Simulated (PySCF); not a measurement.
Compound: C3H4ClF.
Geometry (GFN2-xTB, Å), atoms numbered from 1 in this order:
```xyz
9
C3H4ClF angstrom
C     -1.1551   -0.1057   -0.0310
C      0.2049    0.4888   -0.0077
F      0.2071    1.8428   -0.0436
C      1.3863   -0.1117    0.0379
Cl     1.5543   -1.8176    0.0835
H     -1.7306    0.2579    0.8199
H     -1.0921   -1.1880    0.0068
H     -1.6736    0.1997   -0.9395
H      2.3125    0.4398    0.0486
```

Level of theory: PySCF 2.14.0, density-fitted response routines, TDDFT CAM-B3LYP/def2-SVPD, vertical, gas phase, core orbitals frozen in the response.

Transition dipole moments from the ground state, in atomic units and in the frame of the coordinates above (overall signs are arbitrary), for the states with f of 0.002 or more among the lowest 8:

```tsv
state	E (eV)	μx	μy	μz
S1	6.354	0.013	-0.010	-0.118
S2	6.855	-1.190	0.845	-0.058
S3	6.936	0.045	-0.033	-0.102
S6	8.140	0.166	0.077	0.002
S8	8.412	-0.040	-0.289	0.007
```

Task: Work out the oscillator strengths.

Result: f = (2/3) ΔE |μ|² with ΔE in hartree (27.2114 eV).

```json
{"state": "S1", "|μ|² (au)": "0.014", "|μ| (D)": "0.30", "f": "0.002"}
{"state": "S2", "|μ|² (au)": "2.133", "|μ| (D)": "3.71", "f": "0.358"}
{"state": "S3", "|μ|² (au)": "0.014", "|μ| (D)": "0.30", "f": "0.002"}
{"state": "S6", "|μ|² (au)": "0.034", "|μ| (D)": "0.47", "f": "0.007"}
{"state": "S8", "|μ|² (au)": "0.085", "|μ| (D)": "0.74", "f": "0.018"}
```

Task: Which bond between heavy atoms lies closest to the direction of the S2 transition dipole?

Result: C2–C4, at 8° from it; next C4–Cl5 at 49°.

Task: What angle do the transition dipoles of S2 and S8 make?

Result: |cos θ| = |μa·μb| / (|μa| |μb|) = 0.46, so θ ≈ 62° (taken between 0 and 90°, since the signs are arbitrary).

Task: How is the summed strength of these states shared among x, y and z?

Result: (2/3) Σ ΔE μα² gives 0.244 for x, 0.138 for y and 0.005 for z, 0.387 in all.

Task: What peak molar absorption coefficient would the strongest computed level give as a lone Gaussian band 0.3 eV wide at half height?

Result: ε(max) = 2.175×10⁸ f / FWHM, with the width in cm⁻¹. S2: 2.175×10⁸ × 0.3582 / 2420 ≈ 32000 L mol⁻¹ cm⁻¹.

Cost: the TDDFT CAM-B3LYP/def2-SVPD run behind this (9 atoms in its input) needed 14 s (wall time) on one thread (processor not recorded).
